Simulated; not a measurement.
in.yaml

```yaml
crystal:
  periodic: [false, false, false]
  atoms:
    - {symbol: Si, position_ang: [-0.578455, -0.004376, 0.002820]}
    - {symbol: F, position_ang: [1.021345, 0.007727, -0.004979]}
    - {symbol: H, position_ang: [-1.054923, 1.398642, 0.006171]}
    - {symbol: H, position_ang: [-1.033025, -0.712062, 1.222673]}
    - {symbol: H, position_ang: [-1.044915, -0.710281, -1.213571]}
basis:
  gaussian: {orbitals: cc-pVDZ}
magnetization: {spin_polarized: true, initial_magnetization: 2}
hamiltonian: {xc: {name: PBE}}
correlation: {method: rpa, electrons: outside_noble_gas}
```

```sh
$ dft run in.yaml --threads 1 --pin off --events-out ev --progress --plain --max-ram 4096MiB --backend cpu
```

Output:

```
440 factors; integrals over basis functions are off by at most 1.0e-3 eV
mean field evaluation 1: about -10628.9949 eV, gradient 1.6e1 eV
mean field evaluation 2: about -10628.9913 eV, gradient 1.6e1 eV
mean field evaluation 4: about -10628.9399 eV, gradient 1.2e1 eV
mean field evaluation 8: about -10629.7596 eV, gradient 4.8e0 eV
mean field evaluation 16: about -10630.0125 eV, gradient 2.0e-6 eV
mean field evaluation 32: about -10628.1385 eV, gradient 2.2e0 eV
mean field evaluation 64: about -10630.0125 eV, gradient 1.2e-3 eV
mean field evaluation 96: about -10630.0121 eV, gradient 1.2e-1 eV
mean field evaluation 128: about -10629.8685 eV, gradient 3.6e0 eV
mean field evaluation 160: about -10627.0620 eV, gradient 1.4e1 eV
mean field -10630.01251679 eV, -390.6457547106 hartree, gradient 3.5e-6 eV, S^2 2.002090; 10 other end points of the search recorded, 0 dependent functions left out
6 core orbitals not correlated: weight in the atoms' cores, before any rotation towards them, 1.000 or more for the frozen orbitals, at most 0.000 for the correlated occupied ones
reference -10607.14544571 eV, -389.8054053482 hartree; 8, 6 occupied and 33, 35 virtual orbitals, 440 factors
Error: the energy between an occupied orbital and the lowest state that it is excited into in its spin channel is -0.2449 eV and must be positive: a state without a gap has no random-phase energy
```

The run gave no result to rely on (stopped by an error).

Ran on 1 thread of AMD EPYC 7R13, shared host: 9 s wall, 0.13 GiB peak host memory.
